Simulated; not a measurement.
Results of PBE (plane waves, PAW) for rock-salt TiN.

Settings: plane-wave cutoff 520 eV, 16×16×16 k mesh, Fermi–Dirac smearing 0.1 eV, perturbation theory, force constants from a 4×4×4 q mesh, no spin polarisation, scalar-relativistic PAW data made under PBE.

Quasi-harmonic isothermal bulk modulus against temperature at zero pressure (zero-point motion included); the last value is withheld.

```json
[
 {"T (K)": "300", "isothermal bulk modulus (GPa)": "262.1"},
 {"T (K)": "400", "isothermal bulk modulus (GPa)": "257.3"},
 {"T (K)": "500", "isothermal bulk modulus (GPa)": "252.2"},
 {"T (K)": "600", "isothermal bulk modulus (GPa)": "246.8"},
 {"T (K)": "700", "isothermal bulk modulus (GPa)": "241.2"},
 {"T (K)": "800", "isothermal bulk modulus (GPa)": "?"}
]
```

Problem. Fit a straight line to the rows shown and predict the value at 800 K.

Solution. Means: 500 K and 251.92 GPa. Σ(T − T̄)(y − ȳ) = -5230.0 and Σ(T − T̄)² = 100000, so the slope is -0.0523 GPa/K. At 800 K: 251.92 + (-0.0523) × 300 = 236.2 GPa. The run gives 235.4 GPa.

Anharmonicity beyond the change of volume is left out, and so is the electrons' share.
